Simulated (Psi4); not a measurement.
# UHSE06/cc-pVTZ run of [NH3]+ (SMILES [NH3+]), part 2 of 2

Psi4 1.11. The steps go on from the part before.

### Step 3. Singlet [NH3]2+: energy and forces at HSE06/cc-pVTZ

The input, run.py:

```python
import numpy as np
from ase.calculators.psi4 import Psi4
from ase import Atoms

mol = Atoms(['N', 'H', 'H', 'H'], positions=[
    [0.000140, -0.000820, -0.000330],
    [0.510700, -0.238750, 0.859300],
    [-0.995460, -0.239520, -0.089810],
    [0.484620, 0.479080, -0.769160],
])
calc = Psi4(atoms=mol, method='hse06', basis='cc-pVTZ', memory='1600MB', num_threads=1, charge=2, multiplicity=1, label='h3n', reference='rks')
calc.psi4.set_options({'puream': True, 'e_convergence': 1e-09, 'd_convergence': 1e-08, 'scf_type': 'pk', 'dft_radial_points': 99, 'dft_spherical_points': 590})
mol.calc = calc

forces = mol.get_forces()
print(f'energy: {mol.get_potential_energy():.6f} eV')
print('forces / eV A^-1')
print(np.round(forces, 5))
```

Launch:

```sh
python run.py
```

h3n.dat:

```text
gradient() will perform analytic gradient computation.

   => Loading Basis Set <=

    Name: CC-PVTZ
    Role: ORBITAL
    Keyword: BASIS

         ---------------------------------------------------------
                                   SCF
                              RKS Reference
                        1 Threads,   1525 MiB Core
         ---------------------------------------------------------

  ==> Geometry <==

    Molecular point group: c1
    Full point group: C1

    Geometry (in Angstrom), charge = 2, multiplicity = 1:

       Center              X                  Y                   Z               Mass
    ------------   -----------------  -----------------  -----------------  -----------------
         N            0.000033147176    -0.000193555831    -0.000078132629    14.003074004430
         H            0.510593147176    -0.238123555831     0.859551867371     1.007825032230
         H           -0.995566852824    -0.238893555831    -0.089558132629     1.007825032230
         H            0.484513147176     0.479706444169    -0.768908132629     1.007825032230

  Running in c1 symmetry.

  Rotational constants: A =     10.56075  B =     10.55503  C =      5.27896 [cm^-1]
  Rotational constants: A = 316603.36146  B = 316431.81272  C = 158259.12757 [MHz]
  Nuclear repulsion =   11.704920460444230

  Charge       = 2
  Multiplicity = 1
  Electrons    = 8
  Nalpha       = 4
  Nbeta        = 4

  ==> Algorithm <==

  SCF Algorithm Type is PK.
  DIIS enabled.
  MOM disabled.
  Fractional occupation disabled.
  Guess Type is SAD.
  Energy threshold   = 1.00e-09
  Density threshold  = 1.00e-08
  Integral threshold = 1.00e-12

  ==> Primary Basis <==

  Basis Set: CC-PVTZ
    Blend: CC-PVTZ
    Number of shells: 28
    Number of basis functions: 72
    Number of Cartesian functions: 80
    Spherical Harmonics?: true
    Max angular momentum: 3

  ==> DFT Potential <==

   => LibXC <=

    Version 7.1.2

   => Composite Functional: HSE06 <=

    HSE06 Hyb-GGA Exchange-Correlation Functional

    Deriv               =              1
    GGA                 =           TRUE
    Meta                =          FALSE

    Exchange Hybrid     =           TRUE
    MP2 Hybrid          =          FALSE

   => Exchange Functionals <=

    1.0000   short-range part of the PBE (default w=0 gives PBEh) [omega = 0.1100]
    -0.2500   short-range part of the PBE (default w=0 gives PBEh) [omega = 0.1100]

   => Exact (HF) Exchange <=

    -0.2500            HF,LR [omega = 0.1100]
    0.2500               HF

   => Correlation Functionals <=

    1.0000   Perdew, Burke & Ernzerhof

   => LibXC Density Thresholds  <==

    XC_HYB_GGA_XC_HSE06:  1.00E-15

   => Molecular Quadrature <=

    Radial Scheme          =       TREUTLER
    Pruning Scheme         =           NONE
    Nuclear Scheme         =       TREUTLER

    Blocking Scheme        =         OCTREE
    BS radius alpha        =              1
    Pruning alpha          =              1
    Radial Points          =             99
    Spherical Points       =            590
    Total Points           =         225841
    Total Blocks           =           1680
    Max Points             =            256
    Max Functions          =             72
    Weights Tolerance      =       1.00E-15

  ==> Integral Setup <==

  Using in-core PK algorithm.
   Calculation information:
      Number of atoms:                   4
      Number of AO shells:              28
      Number of primitives:             50
      Number of atomic orbitals:        80
      Number of basis functions:        72

      Integral cutoff                 1.00e-12
      Number of threads:                 1

  Performing in-core PK
  Using 10363518 doubles for integral storage.
  We computed 82621 shell quartets total.
  Whereas there are 82621 unique shell quartets.

  Computing range-separated integrals for PK
  We computed 82621 wK shell quartets total.
  Whereas there are 82621 wK unique shell quartets.

  ==> DiskJK: Disk-Based J/K Matrices <==

    J tasked:                  Yes
    K tasked:                  Yes
    wK tasked:                 Yes
    Omega:               1.100E-01
    Memory [MiB]:              680
    Schwarz Cutoff:          1E-12

  Cached 100.0% of DFT collocation blocks in 0.453 [GiB].

  Minimum eigenvalue in the overlap matrix is 2.2921548845E-03.
  Reciprocal condition number of the overlap matrix is 3.9785317949E-04.
    Using symmetric orthogonalization.

  ==> Pre-Iterations <==

  SCF Guess: Superposition of Atomic Densities via on-the-fly atomic UHF (no occupation information).

   -------------------------
    Irrep   Nso     Nmo
   -------------------------
     A         72      72
   -------------------------
    Total      72      72
   -------------------------

  ==> Iterations <==

                        Total Energy        Delta E     RMS |[F,P]|

   @RKS iter SAD:   -56.08508521786550   -5.60851e+01   0.00000e+00
   @RKS iter   1:   -55.25541206202399    8.29673e-01   2.29109e-03 ADIIS/DIIS
   @RKS iter   2:   -55.26697688627169   -1.15648e-02   1.69101e-03 ADIIS/DIIS
   @RKS iter   3:   -55.27262957781752   -5.65269e-03   1.49666e-04 ADIIS/DIIS
   @RKS iter   4:   -55.27266479675099   -3.52189e-05   8.10795e-06 DIIS
   @RKS iter   5:   -55.27266493337925   -1.36628e-07   2.24635e-07 DIIS
   @RKS iter   6:   -55.27266492613071    7.24854e-09   1.78496e-08 DIIS
   @RKS iter   7:   -55.27266492613138   -6.67910e-13   6.18138e-09 DIIS
  Energy and wave function converged.

  ==> Post-Iterations <==

   Electrons on quadrature grid:
      Ntotal   =    8.0000000051 ; deviation = 5.086e-09

    Orbital Energies [Eh]
    ---------------------

    Doubly Occupied:

       1A    -15.382800     2A     -1.719244     3A     -1.326818
       4A     -1.326750

    Virtual:

       5A     -1.032131     6A     -0.551643     7A     -0.482687
       8A     -0.482631     9A     -0.296255    10A     -0.296233
      11A     -0.257722    12A     -0.208701    13A     -0.060263
      14A     -0.060188    15A     -0.050136    16A     -0.050122
      17A     -0.015555    18A      0.240124    19A      0.389905
      20A      0.393180    21A      0.393337    22A      0.482387
      23A      0.647257    24A      0.647390    25A      0.681810
      26A      0.681878    27A      0.795329    28A      0.795392
      29A      1.028120    30A      1.474903    31A      1.846238
      32A      1.846342    33A      1.969948    34A      2.188675
      35A      2.188820    36A      2.383281    37A      2.383566
      38A      2.410296    39A      2.500719    40A      2.585888
      41A      2.715444    42A      2.715552    43A      2.717538
      44A      2.895445    45A      2.895453    46A      3.054760
      47A      3.054861    48A      3.074038    49A      3.261429
      50A      3.301132    51A      3.301206    52A      3.303028
      53A      3.356238    54A      3.356463    55A      3.376059
      56A      3.468266    57A      3.468426    58A      3.776583
      59A      3.776671    60A      4.411572    61A      4.412043
      62A      4.637035    63A      4.688227    64A      4.731775
      65A      4.731847    66A      4.799147    67A      4.799583
      68A      5.182612    69A      5.778892    70A      5.827885
      71A      5.828204    72A     12.381121

    Final Occupation by Irrep:
              A
    DOCC [     4 ]
    NA   [     4 ]
    NB   [     4 ]

  @RKS Final Energy:   -55.27266492613138

   => Energetics <=

    Nuclear Repulsion Energy =             11.7049204604442298
    One-Electron Energy =                 -90.3957815669963338
    Two-Electron Energy =                  29.0222260538995975
    DFT Exchange-Correlation Energy =      -5.6040298734788712
    Empirical Dispersion Energy =           0.0000000000000000
    VV10 Nonlocal Energy =                  0.0000000000000000
    Total Energy =                        -55.2726649261313767

Computation Completed

Properties will be evaluated at   0.000000,   0.000000,   0.000000 [a0]

Properties computed using the SCF density matrix

 Multipole Moments:

 ------------------------------------------------------------------------------------
     Multipole            Electronic (a.u.)      Nuclear  (a.u.)        Total (a.u.)
 ------------------------------------------------------------------------------------

 L = 1.  Multiply by 2.5417464519 to convert [e a0] to [Debye]
 Dipole X            :          0.0002135           -0.0004319           -0.0002184
 Dipole Y            :         -0.0010700            0.0025217            0.0014518
 Dipole Z            :         -0.0004110            0.0010179            0.0006069
 Magnitude           :                                                    0.0015886

 ------------------------------------------------------------------------------------

	total time  =          7 seconds =       0.12 minutes

         ------------------------------------------------------------
                                   SCF GRAD
         ------------------------------------------------------------

  ==> Geometry <==

    Molecular point group: c1
    Full point group: C1

    Geometry (in Angstrom), charge = 2, multiplicity = 1:

       Center              X                  Y                   Z               Mass
    ------------   -----------------  -----------------  -----------------  -----------------
         N            0.000033147176    -0.000193555831    -0.000078132629    14.003074004430
         H            0.510593147176    -0.238123555831     0.859551867371     1.007825032230
         H           -0.995566852824    -0.238893555831    -0.089558132629     1.007825032230
         H            0.484513147176     0.479706444169    -0.768908132629     1.007825032230

  Nuclear repulsion =   11.704920460444230

  ==> Basis Set <==

  Basis Set: CC-PVTZ
    Blend: CC-PVTZ
    Number of shells: 28
    Number of basis functions: 72
    Number of Cartesian functions: 80
    Spherical Harmonics?: true
    Max angular momentum: 3

  ==> DirectJKGrad: Integral-Direct SCF Gradients <==

    Gradient:                    1
    J tasked:                  Yes
    K tasked:                  Yes
    wK tasked:                 Yes
    Omega:               1.100E-01
    Integrals threads:           1
    Schwarz Cutoff:          1E-12

  ==> DFT Potential <==

   => LibXC <=

    Version 7.1.2

   => Composite Functional: HSE06 <=

    HSE06 Hyb-GGA Exchange-Correlation Functional

    Deriv               =              1
    GGA                 =           TRUE
    Meta                =          FALSE

    Exchange Hybrid     =           TRUE
    MP2 Hybrid          =          FALSE

   => Exchange Functionals <=

    1.0000   short-range part of the PBE (default w=0 gives PBEh) [omega = 0.1100]
    -0.2500   short-range part of the PBE (default w=0 gives PBEh) [omega = 0.1100]

   => Exact (HF) Exchange <=

    -0.2500            HF,LR [omega = 0.1100]
    0.2500               HF

   => Correlation Functionals <=

    1.0000   Perdew, Burke & Ernzerhof

   => LibXC Density Thresholds  <==

    XC_HYB_GGA_XC_HSE06:  1.00E-15

   => Molecular Quadrature <=

    Radial Scheme          =       TREUTLER
    Pruning Scheme         =           NONE
    Nuclear Scheme         =       TREUTLER

    Blocking Scheme        =         OCTREE
    BS radius alpha        =              1
    Pruning alpha          =              1
    Radial Points          =             99
    Spherical Points       =            590
    Total Points           =         225841
    Total Blocks           =           1680
    Max Points             =            256
    Max Functions          =             72
    Weights Tolerance      =       1.00E-15

  -Total Gradient:
     Atom            X                  Y                   Z
    ------   -----------------  -----------------  -----------------
       1        0.000069686604    -0.000346628733    -0.000178403242
       2       -0.025269762068     0.011953069232    -0.042461813441
       3        0.049216478718     0.011986314124     0.004486651585
       4       -0.024016623660    -0.023592880301     0.038152952915

	total time  =          2 seconds =       0.03 minutes
```

The script printed:

```text
energy: -1504.045822 eV
forces / eV A^-1
[[-0.00358  0.01782  0.00917]
 [ 1.29942 -0.61465  2.18347]
 [-2.53081 -0.61636 -0.23071]
 [ 1.23498  1.21319 -1.9619 ]]
```

It took 9.9 s on 1 thread of Intel Xeon 6975P-C (Granite Rapids), shared host; peak memory 0.79 GiB.

### Step 4. Summary of results

The summary covers parts 1 to 2.

Level: UHSE06/cc-pVTZ.

```
                                            quantity         value
                        doublet [NH3]+: total energy  -56.15063 Eh
  doublet [NH3]+: HOMO energy (highest over α and β)     -19.47 eV
   doublet [NH3]+: LUMO energy (lowest over α and β)     -13.09 eV
                                doublet [NH3]+: ⟨S²⟩         0.754
                       singlet [NH3]2+: total energy  -55.27266 Eh
                        singlet [NH3]2+: HOMO energy     -36.10 eV
                        singlet [NH3]2+: LUMO energy     -28.09 eV
                      singlet [NH3]2+: HOMO–LUMO gap       8.02 eV
           singlet [NH3]2+: largest force on an atom    2.617 eV/Å
vertical ionisation energy (to the singlet dication)     23.891 eV
```

In words: Removing an electron at fixed nuclei costs 23.89 eV (2305 kJ/mol). Only the singlet of the ionised species was computed; a triplet could lie lower.
